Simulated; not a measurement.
Input file:

```yaml
crystal:
  periodic: [false, false, false]
  atoms:
    - { symbol: B, position_ang: [0.0, 0.0, 0.0] }
    - { symbol: C, position_ang: [0.0, 0.0, 1.95] }
    - { symbol: H, position_ang: [-0.9996, -0.3092, 2.3205] }
    - { symbol: H, position_ang: [0.7676, -0.7111, 2.3205] }
    - { symbol: H, position_ang: [0.232, 1.0203, 2.3205] }
    - { symbol: H, position_ang: [1.0305, 0.0, -0.595] }
    - { symbol: O, position_ang: [-1.2211, 0.0, -0.705] }
    - { symbol: H, position_ang: [-1.7308, -0.8467, -0.4965] }
    - { symbol: H, position_ang: [-0.1908, -1.4011, 0.4698] }
    - { symbol: H, position_ang: [-0.1595, -1.1709, 1.3616] }
basis:
  gaussian: { orbitals: cc-pVDZ }
hamiltonian:
  xc: b3lyp
relax:
  f_tol: 0.15
  max_steps: 25
  restrain:
    - { distance: [0, 8], at: 1.19, k: 30.0 }
    - { distance: [9, 1], at: 1.11, k: 30.0 }
    - { distance: [0, 1], at: 2.8, k: 30.0 }
    - { distance: [9, 8], at: 1.86, k: 30.0 }
```

Run as:

```bash
$ dft run input.yaml --threads 1 --pin off --max-ram 2048MiB --backend cpu --events-out ev --progress --plain --runs-dir out
```

Hardware: 1 thread of Intel(R) Xeon(R) Platinum 8488C (Sapphire Rapids), on a shared host.

**Question.** Roughly how long does this run take, and how much memory?

**Answer.** 24 s, with a peak of 0.14 GiB, for 11 ionic steps.
